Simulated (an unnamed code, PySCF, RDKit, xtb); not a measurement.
# SO2F2: a search for the lowest isomer

Task: start from the formula SO2F2, draw up candidate structures, narrow them down in stages, and characterise the one that lies lowest at 298.15 K.

The funnel: GFN2-xTB relaxations, single points with a density functional, relaxations at r2SCAN-D4/def2-SVP, harmonic vibrations, and a last energy at a higher level. All values are calculated.

4 further runs of the same task are left out: 4 set aside as unsound or not needed.

### 1 Possible bonding patterns

All bonding patterns within simple valence rules are listed by program: one Lewis structure each, at most two rings and one unusual centre or charged pair. O–O, O–halogen and N–halogen bonds and N–N–N chains are not drawn. That gives 1 candidate.

| label | SMILES | spin |
| --- | --- | --- |
| c116 | O=S(=O)(F)F | singlet |

Candidates are built by distance geometry, with a force field where one applies, in up to four conformers (letters a to d). 16 starts with atoms placed at random are added, to find patterns that the rules miss.

### 2 Search with GFN2-xTB

All 17 starts are relaxed the same way. One of them, c645 (atoms placed at random), in full:

start.xyz

```xyz
5
c645
F     -0.750790     0.753030     1.140110
F      1.233180    -1.373690     0.447580
O     -0.030240    -0.591390     0.166800
O     -0.576810    -0.820550     1.205130
S      1.098360    -0.883590    -1.078290
```

Started as:

```sh
$ xtb start.xyz --gfn 2 --opt
```

Standard output, shortened:

```text
* xtb version 6.7.1
[...]
          :  # basis functions                  26          :
[...]
          :  # electrons                        32          :
[...]
          :  Hamiltonian                  GFN2-xTB          :
[...]
          :  net charge                          0          :
          :  unpaired electrons                  0          :
[...]
   *** convergence criteria satisfied after 17 iterations ***
[...]
   *** GEOMETRY OPTIMIZATION CONVERGED AFTER 40 ITERATIONS ***
[...]
   *** convergence criteria satisfied after 3 iterations ***
[...]
         ::                     SUMMARY                     ::
         :::::::::::::::::::::::::::::::::::::::::::::::::::::
         :: total energy             -20.654177992387 Eh    ::
         :: gradient norm              0.000499478158 Eh/a0 ::
         :: HOMO-LUMO gap              2.093085317355 eV    ::
         ::.................................................::
         :: SCC energy               -20.680177746914 Eh    ::
         :: -> isotropic ES            0.043730416920 Eh    ::
         :: -> anisotropic ES         -0.003796523414 Eh    ::
         :: -> anisotropic XC         -0.014458529497 Eh    ::
         :: -> dispersion             -0.002329203999 Eh    ::
         :: repulsion energy           0.025999754526 Eh    ::
         :: add. restraining           0.000000000000 Eh    ::
         :: total charge              -0.000000000000 e     ::
         :::::::::::::::::::::::::::::::::::::::::::::::::::::
[...]
        16        2.0000           -0.4297094             -11.6930 (HOMO)
        17                         -0.3527900              -9.5999 (LUMO)
[...]
     #   Z          covCN         q      C6AA      α(0)
     1   9 F        0.890    -0.061     9.893     3.716
     2   9 F        0.786    -0.268    11.961     4.085
     3   8 O        1.111    -0.220    18.278     5.738
     4   8 O        1.149    -0.220    18.256     5.736
     5  16 S        1.653     0.769   113.485    17.934
[...]
     #   Z sym  total        # sym  WBO       # sym  WBO       # sym  WBO
 ---------------------------------------------------------------------------
     1   9 F    1.132 --     4 O    1.021
     2   9 F    1.134 --     5 S    1.022
     3   8 O    2.387 --     5 S    1.836     4 O    0.417
     4   8 O    1.859 --     1 F    1.021     3 O    0.417     5 S    0.401
     5  16 S    3.320 --     3 O    1.836     2 F    1.022     4 O    0.401
 ---------------------------------------------------------------------------
[...]
molecular dipole:
                 x           y           z       tot (Debye)
 q only:        1.365       0.165      -1.459
   full:        1.248       0.134      -1.275       4.549
molecular quadrupole (traceless):
[...]
          | TOTAL ENERGY              -20.654177992387 Eh   |
          | GRADIENT NORM               0.000499478158 Eh/α |
          | HOMO-LUMO GAP               2.093085317355 eV   |
           -------------------------------------------------
[...]
```

### 3 Distinct minima at GFN2-xTB

16 of the 17 relaxations converged; 6 ended on a minimum already found. 10 distinct structures remain:

```csv
label,start,SMILES after,spin,energy (kcal/mol),note
c063,random and drawn,O=S(=O)(F)F,singlet,0.0,
c850,random,[O][S]([F])[O][F] ‡,singlet,69.7,
c110,random,[O][S]([F])[O][F] ‡,singlet,70.5,
c186,random,FF.O=[S+][O-],singlet,116.9,fell apart
c061,random,[F].[F].[O][S][O] ‡,singlet,134.5,fell apart
c268,random,[F].[F].[O][S][O] ‡,singlet,134.8,fell apart
c181,random,O=[S+]F.[O-]F,singlet,138.1,fell apart
c693,random,[F].[O][O][S][F] ‡,singlet,161.6,fell apart
c501,random,FOF.O=S,singlet,203.7,fell apart
c406,random,[F][F].[O][O][S] ‡,singlet,221.0,fell apart
```

‡ marks the bonded skeleton alone, with all bonds drawn single: no Lewis structure was assigned that passes a check against the bond lengths.

### 4 Single points on the low minima

A choice of the minima (the low ones first, few conformers of a pattern, up to a cap) and the lowest that fell apart get a single point at r2SCAN-D4/def2-SVP on the tight-binding geometry, and one at HF/STO-3G for comparison. The lowest singlets are also tried as triplets at the same geometry (label ending in t). The first, c063:

input.yaml

```yaml
basis:
  gaussian:
    orbitals: def2-SVP
crystal:
  periodic: [false, false, false]
  atoms:
    - {symbol: F, position_ang: [-0.965433, 0.972196, -1.124513]}
    - {symbol: F, position_ang: [1.206381, 1.047876, -0.304852]}
    - {symbol: O, position_ang: [-0.512580, -0.014753, 1.057390]}
    - {symbol: O, position_ang: [0.308131, -1.102438, -1.017654]}
    - {symbol: S, position_ang: [-0.019788, 0.023949, -0.252571]}
scf:
  lower_state_search: off
hamiltonian:
  xc: {name: r2SCAN}
  dispersion: d4
```

Started as:

```sh
$ dft run input.yaml --threads 1 --pin off --max-ram 2610MiB --events-out events.jsonl --progress --plain --runs-dir runs
```

Standard output, shortened:

```text
Warning: RAYON_NUM_THREADS=1 ignored (pool sized by the plan → 1); use --threads N
Functional definition: r2SCAN
  name "r2SCAN"
[...]
787 factors; their error is unknown
[...]
mean field -20345.16079112 eV, -747.6708686285 hartree, gradient 1.7e-6 eV, S^2 0.000000; 0 other end points of the search recorded, 0 dependent functions left out
reference -20345.16079370 eV, -747.6708687233 hartree; 25, 25 occupied and 49, 49 virtual orbitals, 787 factors
Total energy: -20345.18356320 eV, -747.6717054869 hartree
Checks for a lower state left out: stability, starts, cluster_reference, orbital_swaps, neighbouring_geometries, increment
```

Wall time 4.5 s (1 thread of AMD EPYC (Zen 3), shared host).

Relative energies in kcal/mol, each column from its lowest structure that stays in one piece:

```csv
label,SMILES,spin,GFN2-xTB,HF/STO-3G,r2SCAN-D4/def2-SVP
c063,O=S(=O)(F)F,singlet,0.0,112.8,0.0
c850,[O][S]([F])[O][F] ‡,singlet,69.7,3.8,73.1
c110,[O][S]([F])[O][F] ‡,singlet,70.5,0.0,73.9
c186,FF.O=[S+][O-],singlet,116.9,40.3,99.8
c850t,[O][S]([F])[O][F] ‡,triplet,–,–,154.4
c063t,O=S(=O)(F)F,triplet,–,–,176.3
```

‡ marks the bonded skeleton alone, with all bonds drawn single: no Lewis structure was assigned that passes a check against the bond lengths.

### 5 Relaxing the best candidates

3 candidates are relaxed at r2SCAN-D4/def2-SVP (chosen among the lowest in one piece). The first, c063:

Edit input.yaml of step 4 so:

```diff
@@ -1,4 +1 @@
-basis:
-  gaussian:
-    orbitals: def2-SVP
 crystal:
@@ -11,6 +8,6 @@
     - {symbol: S, position_ang: [-0.019788, 0.023949, -0.252571]}
-scf:
-  lower_state_search: off
-hamiltonian:
-  xc: {name: r2SCAN}
-  dispersion: d4
+basis:
+  gaussian: {orbitals: def2-SVP}
+hamiltonian: {xc: r2scan, dispersion: d4}
+scf: {lower_state_search: off}
+relax: {f_tol: 0.003}
```

Started as:

```sh
$ dft run input.yaml --threads 1 --pin off --max-ram 2610MiB --events-out events.jsonl --progress --plain --runs-dir runs
```

Standard output, shortened:

```text
Warning: RAYON_NUM_THREADS=1 ignored (pool sized by the plan → 1); use --threads N
[...]
[... 2 set-up lines as earlier in the session ...]
[...]
787 factors; their error is unknown
[...]
mean field -20345.16079112 eV, -747.6708686285 hartree, gradient 9.8e-7 eV, S^2 0.000000; 0 other end points of the search recorded, 0 dependent functions left out
[...]
reference -20345.16079370 eV, -747.6708687233 hartree; 25, 25 occupied and 49, 49 virtual orbitals, 787 factors
relax step   1: F+E_penalty+E_count = -20345.18356062 eV  Δ(F+E_penalty+E_count) = +0.000e0 eV  max|allowed force component| = 2.378e0 eV/Å  Δτ_max = 0.0000 Å  (16 SCF iters, accepted)
[...]
relax step   5: F+E_penalty+E_count = -20345.26800340 eV  Δ(F+E_penalty+E_count) = -7.663e-5 eV  max|allowed force component| = 5.844e-3 eV/Å  Δτ_max = 0.0020 Å  (22 SCF iters, accepted)
[...]
relax step   6: F+E_penalty+E_count = -20345.26800445 eV  Δ(F+E_penalty+E_count) = -1.053e-6 eV  max|allowed force component| = 1.768e-3 eV/Å  Δτ_max = 0.0003 Å  (13 SCF iters, accepted)
Total energy: -20345.26800705 eV, -747.6748087412 hartree
Atom 0 at    -0.973947     0.961974    -1.122238 Å, force     0.001636    -0.000718     0.000967 eV/Å
Atom 1 at     1.211823     1.037993    -0.297423 Å, force    -0.001553    -0.000832    -0.000275 eV/Å
Atom 2 at    -0.523543     0.007900     1.084123 Å, force     0.000094    -0.000033     0.000320 eV/Å
Atom 3 at     0.321005    -1.111475    -1.050760 Å, force     0.000300    -0.000186    -0.000126 eV/Å
Atom 4 at    -0.018627     0.030438    -0.255902 Å, force    -0.000477     0.001768    -0.000886 eV/Å
Dipole moment:     0.018111     0.127371    -0.059628 e Å
Checks for a lower state left out: stability, starts, cluster_reference, orbital_swaps, neighbouring_geometries, increment
```

Wall time 28 s (1 thread of AMD EPYC (Zen 3), shared host).

Energy change by step (eV): 0.0000, -0.0618, -0.0833, -0.0844, -0.0844, -0.0844.

After the run. Bond lengths: F1–S5 1.591 Å, F2–S5 1.591 Å, O3–S5 1.432 Å, O4–S5 1.432 Å. Angles: F1–S5–F2 94.6°, F1–S5–O3 107.9°, F1–S5–O4 107.9°, F2–S5–O3 107.9°, F2–S5–O4 107.9°, O3–S5–O4 126.2°.

### 6 After refinement

```csv
label,spin,r2SCAN-D4/def2-SVP (kcal/mol),"r2SCAN-D4/def2-SVP, relaxed (kcal/mol)",time
c063,singlet,0.0,0.0,28 s
c850,singlet,73.1,71.0,53 s
c110,singlet,73.9,72.3,53 s
```

c063: Bond lengths: F1–S5 1.591 Å, F2–S5 1.591 Å, O3–S5 1.432 Å, O4–S5 1.432 Å. Angles: F1–S5–F2 94.6°, F1–S5–O3 107.9°, F1–S5–O4 107.9°, F2–S5–O3 107.9°, F2–S5–O4 107.9°, O3–S5–O4 126.2°.

c850: Bond lengths: F2–O4 1.431 Å, F1–S5 1.636 Å, O3–S5 1.451 Å, O4–S5 1.703 Å. Angles: F2–O4–S5 108.6°, F1–S5–O3 105.8°, F1–S5–O4 95.4°, O3–S5–O4 109.7°.

c110: Bond lengths: F1–O3 1.431 Å, F2–S5 1.636 Å, O3–S5 1.747 Å, O4–S5 1.449 Å. Angles: F1–O3–S5 101.8°, F2–S5–O3 85.0°, F2–S5–O4 108.2°, O3–S5–O4 108.3°.

### 7 Harmonic analysis of the finalists

The lowest few in one piece go on as finalists. Harmonic vibrations at r2SCAN-D4/def2-SVP test each finalist and give the zero-point energy and the thermal terms. The first, c063:

input.yaml

```yaml
basis:
  gaussian: {orbitals: def2-SVP}
crystal:
  periodic: [false, false, false]
  atoms:
    - {symbol: F, position_ang: [-0.973947, 0.961974, -1.122238]}
    - {symbol: F, position_ang: [1.211823, 1.037993, -0.297423]}
    - {symbol: O, position_ang: [-0.523543, 0.007900, 1.084123]}
    - {symbol: O, position_ang: [0.321005, -1.111475, -1.050760]}
    - {symbol: S, position_ang: [-0.018627, 0.030438, -0.255902]}
hamiltonian: {xc: {name: r2SCAN}, dispersion: d4}
scf: {lower_state_search: "off"}
phonons: {}
```

Started as:

```sh
$ dft run input.yaml --threads 1 --pin off --max-ram 2610MiB --events-out events.jsonl --progress --plain --runs-dir runs
```

Standard output, shortened:

```text
Warning: RAYON_NUM_THREADS=1 ignored (pool sized by the plan → 1); use --threads N
[... 2 set-up lines as earlier in the session ...]
[...]
787 factors; their error is unknown
[...]
mean field -20345.24527737 eV, -747.6739734408 hartree, gradient 1.2e-6 eV, S^2 0.000000; 0 other end points of the search recorded, 0 dependent functions left out
[...]
reference -20345.24527997 eV, -747.6739735363 hartree; 25, 25 occupied and 49, 49 virtual orbitals, 787 factors
[...]
787 factors; their error is unknown
mean field -20345.24523544 eV, -747.6739719001 hartree, gradient 2.1e-6 eV, S^2 0.000000; 0 other end points of the search recorded, 0 dependent functions left out
[...]
reference -20345.24523805 eV, -747.6739719956 hartree; 25, 25 occupied and 49, 49 virtual orbitals, 787 factors
[...]
787 factors; their error is unknown
[...]
mean field -20345.24494237 eV, -747.6739611298 hartree, gradient 2.8e-6 eV, S^2 0.000000; 0 other end points of the search recorded, 0 dependent functions left out
[...]
reference -20345.24494497 eV, -747.6739612254 hartree; 25, 25 occupied and 49, 49 virtual orbitals, 787 factors
Total energy: -20345.26800698 eV, -747.6748087385 hartree
Atom 0 at    -0.973947     0.961974    -1.122238 Å, force     0.001643    -0.000730     0.000963 eV/Å
Atom 1 at     1.211823     1.037993    -0.297423 Å, force    -0.001573    -0.000813    -0.000244 eV/Å
Atom 2 at    -0.523543     0.007900     1.084123 Å, force     0.000111    -0.000021     0.000309 eV/Å
Atom 3 at     0.321005    -1.111475    -1.050760 Å, force     0.000254    -0.000157    -0.000104 eV/Å
Atom 4 at    -0.018627     0.030438    -0.255902 Å, force    -0.000435     0.001721    -0.000923 eV/Å
Dipole moment:     0.018111     0.127372    -0.059627 e Å
Vibrations: 348.92 349.28 491.99 497.37 503.52 806.97 850.27 1239.10 1480.31 cm⁻¹, zero-point energy 0.407148 eV
Checks for a lower state left out: stability, starts, cluster_reference, orbital_swaps, neighbouring_geometries, increment
```

It took 2.2 min on 1 thread of AMD EPYC (Zen 3), shared host.

### 8 Thermal terms of the finalists

At 298.15 K and 1 atm, ideal gas, rigid rotor and harmonic oscillator:

```
label          SMILES     spin  point group  lowest mode (cm⁻¹)  zero-point (kcal/mol)  G − E (kcal/mol)
 c063     O=S(=O)(F)F  singlet          C2v                 349                    9.4              -7.7
 c850  [O-][S@+](F)OF  singlet           C1                  91                    7.3             -11.5
 c110  [O-][S@+](F)OF  singlet           C1                 102                    7.4             -11.4
```

Chiral structures get −RT ln 2 for their mirror image.

### 9 The final energy

Single points at CCSD(T)/def2-TZVP on the refined geometries decide the order.

c063, CCSD(T)/def2-TZVP:

input.yaml

```yaml
crystal:
  periodic: [false, false, false]
  atoms:
    - symbol: F
      position_ang: [-0.973947, 0.961974, -1.122238]
    - symbol: F
      position_ang: [1.211823, 1.037993, -0.297423]
    - symbol: O
      position_ang: [-0.523543, 0.007900, 1.084123]
    - symbol: O
      position_ang: [0.321005, -1.111475, -1.050760]
    - symbol: S
      position_ang: [-0.018627, 0.030438, -0.255902]
basis:
  gaussian: {orbitals: def2-TZVP}
correlation: {method: ccsd_t, frozen_orbitals: {S: 5, O: 1, F: 1}}
```

Started as:

```sh
$ dft run input.yaml --threads 1 --pin off --max-ram 2610MiB --events-out events.jsonl --progress --plain --runs-dir runs
```

Standard output, shortened:

```text
Warning: RAYON_NUM_THREADS=1 ignored (pool sized by the plan → 1); use --threads N
Functional definition: HF
  name "HF"
[...]
1061 factors; integrals over basis functions are off by at most 1.0e-3 eV
[...]
mean field -20306.70827598 eV, -746.2577647611 hartree, gradient 6.9e-6 eV, S^2 0.000000; 0 other end points of the search recorded, 0 dependent functions left out
9 core orbitals not correlated: weight in the atoms' cores, before any rotation towards them, 1.000 or more for the frozen orbitals, at most 0.000 for the correlated occupied ones
reference -20306.70827598 eV, -746.2577647611 hartree; 16, 16 occupied and 136, 136 virtual orbitals, 1061 factors
second order -31.70666988 eV of doubles, -0.00000000 eV of singles
cycle   1  -30.41807520 eV  change     1.3e0 eV  update   1.4e-1
[...]
cycle   9  -31.39912918 eV  change   -2.2e-5 eV  update   1.7e-5
perturbative correction -1.27504760 eV, -0.0468571350 hartree
Total energy: -20339.38245277 eV, -747.4585186106 hartree
```

Wall time 3.4 min (1 thread of AMD EPYC (Zen 3), shared host); peak memory 1.4 GiB.

### 10 c850 at CCSD(T)/def2-TZVP

input.yaml

```yaml
crystal:
  periodic: [false, false, false]
  atoms:
    - {symbol: F, position_ang: [-0.823516, 0.563766, 0.687036]}
    - {symbol: F, position_ang: [1.800024, 0.798739, -0.429962]}
    - {symbol: O, position_ang: [-0.641408, 0.371091, -1.763245]}
    - {symbol: O, position_ang: [1.225935, -0.492248, -0.202658]}
    - {symbol: S, position_ang: [-0.436906, -0.418308, -0.563460]}
basis:
  gaussian:
    orbitals: def2-TZVP
magnetization:
  spin_polarized: false
  initial_magnetization: 0
correlation:
  method: ccsd_t
  frozen_orbitals: {S: 5, O: 1, F: 1}
```

Started as:

```sh
$ dft run input.yaml --threads 1 --pin off --max-ram 2610MiB --events-out events.jsonl --progress --plain --runs-dir runs
```

Standard output, shortened:

```text
Warning: RAYON_NUM_THREADS=1 ignored (pool sized by the plan → 1); use --threads N
[... 2 set-up lines as earlier in the session ...]
[...]
1061 factors; integrals over basis functions are off by at most 1.0e-3 eV
[...]
mean field -20302.40160975 eV, -746.0994976961 hartree, gradient 1.7e-6 eV, S^2 0.000000; 0 other end points of the search recorded, 0 dependent functions left out; unrestricted orbitals would lower it
9 core orbitals not correlated: weight in the atoms' cores, before any rotation towards them, 1.000 or more for the frozen orbitals, at most 0.000 for the correlated occupied ones
reference -20302.40160975 eV, -746.0994976961 hartree; 16, 16 occupied and 136, 136 virtual orbitals, 1061 factors
second order -31.82756958 eV of doubles, -0.00000000 eV of singles
cycle   1  -30.64443234 eV  change     1.2e0 eV  update   1.6e-1
[...]
cycle  13  -31.79869288 eV  change   -2.3e-6 eV  update   5.8e-6
perturbative correction -1.38287509 eV, -0.0508197223 hartree
Total energy: -20335.58317772 eV, -747.3188978279 hartree
```

Run time: 3.9 min. Hardware: 1 thread of AMD EPYC (Zen 3), shared host; peak memory 1.4 GiB.

For c850 the log finds that unrestricted Hartree-Fock orbitals lie lower, a sign to watch the closed-shell reference there.

### 11 Free energies and the winner

Energies in kcal/mol from c063; G adds the thermal terms to the CCSD(T)/def2-TZVP energy. The columns left of the relaxed level are at the tight-binding geometries.

| label | SMILES | spin | GFN2-xTB | HF/STO-3G | r2SCAN-D4/def2-SVP | r2SCAN-D4/def2-SVP, relaxed | HF/def2-TZVP | MP2/def2-TZVP | CCSD(T)/def2-TZVP | G | share at equilibrium | T1 |
| --- | --- | --- | --- | --- | --- | --- | --- | --- | --- | --- | --- | --- |
| c063 | O=S(=O)(F)F | singlet | 0.0 | 0.0 | 0.0 | 0.0 | 0.0 | 0.0 | 0.0 | 0.0 | 100.0 % | 0.016 |
| c850 | [O-][S@+](F)OF | singlet | 69.7 | -109.0 | 73.1 | 71.0 | 99.3 | 96.5 | 87.6 | 83.8 | < 0.1 % | 0.019 |
| c110 | [O-][S@+](F)OF | singlet | 70.5 | -112.8 | 73.9 | 72.3 | 101.3 | 97.6 | 88.6 | 84.9 | < 0.1 % | 0.019 |

Lowest found: c063, `O=S(=O)(F)F`, a singlet of point group C2v. Bond lengths: F1–S5 1.591 Å, F2–S5 1.591 Å, O3–S5 1.432 Å, O4–S5 1.432 Å. Angles: F1–S5–F2 94.6°, F1–S5–O3 107.9°, F1–S5–O4 107.9°, F2–S5–O3 107.9°, F2–S5–O4 107.9°, O3–S5–O4 126.2°.

```xyz
5

F    -0.9739    0.9620   -1.1222
F     1.2118    1.0380   -0.2974
O    -0.5235    0.0079    1.0841
O     0.3210   -1.1115   -1.0508
S    -0.0186    0.0304   -0.2559
```

### 12 Density, orbitals and dipole (PBE0/def2-TZVPD)

input.yaml

```yaml
crystal:
  periodic: [false, false, false]
  atoms:
    - symbol: F
      position_ang: [-0.973947, 0.961974, -1.122238]
    - symbol: F
      position_ang: [1.211823, 1.037993, -0.297423]
    - symbol: O
      position_ang: [-0.523543, 0.007900, 1.084123]
    - symbol: O
      position_ang: [0.321005, -1.111475, -1.050760]
    - symbol: S
      position_ang: [-0.018627, 0.030438, -0.255902]
basis:
  gaussian: {orbitals: def2-TZVPD}
hamiltonian: {xc: {name: PBE0}}
output: {forces: true, orbitals: {seedname: orbitals}}
```

Started as:

```sh
$ dft run input.yaml --threads 1 --pin off --max-ram 2610MiB --events-out events.jsonl --progress --plain --runs-dir runs
```

Standard output, shortened:

```text
Warning: RAYON_NUM_THREADS=1 ignored (pool sized by the plan → 1); use --threads N
Functional definition: PBE0
  name "PBE0"
[...]
1077 factors; their error is unknown
[...]
mean field -20354.28859730 eV, -748.0063093186 hartree, gradient 1.4e-5 eV, S^2 0.000000; 0 other end points of the search recorded, 0 dependent functions left out
[...]
reference -20354.28863780 eV, -748.0063108066 hartree; 25, 25 occupied and 181, 181 virtual orbitals, 1077 factors
Total energy: -20354.28863780 eV, -748.0063108066 hartree
Atom 0 at    -0.973947     0.961974    -1.122238 Å, force     0.937583    -0.975382     0.882239 eV/Å
Atom 1 at     1.211823     1.037993    -0.297423 Å, force    -1.224821    -1.050621     0.066280 eV/Å
Atom 2 at    -0.523543     0.007900     1.084123 Å, force     0.734235    -0.054246    -1.940009 eV/Å
Atom 3 at     0.321005    -1.111475    -1.050760 Å, force    -0.514337     1.600685     1.216133 eV/Å
Atom 4 at    -0.018627     0.030438    -0.255902 Å, force     0.067340     0.479564    -0.224643 eV/Å
Dipole moment:     0.020589     0.144854    -0.067812 e Å
```

It took 22 s on 1 thread of AMD EPYC (Zen 3), shared host; peak memory 0.46 GiB.

[end of part 1 of 2]
